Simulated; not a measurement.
## Volume per atom (Å³) in related cells

A. Li (bcc, Im-3m)
B. Mg (hcp, P6₃/mmc)
C. Na (bcc, Im-3m)
D. Ca (fcc, Fm-3m)

Plane-wave PAW calculations with the program, its default PAW set. Each column's cells are at rest at that level. Cells are local rest points, mostly with their start's symmetry.

| system | PBE | r2SCAN (own geometry) |
|---|---|---|
| A | 20.34 | 21.02 |
| B | 22.99 | 22.60 |
| C | 37.04 | 37.71 |
| D | 42.21 | 43.14 |

With PBE the value is lowest for A and highest for D. With r2SCAN (own geometry) the value is lowest for A and highest for D.
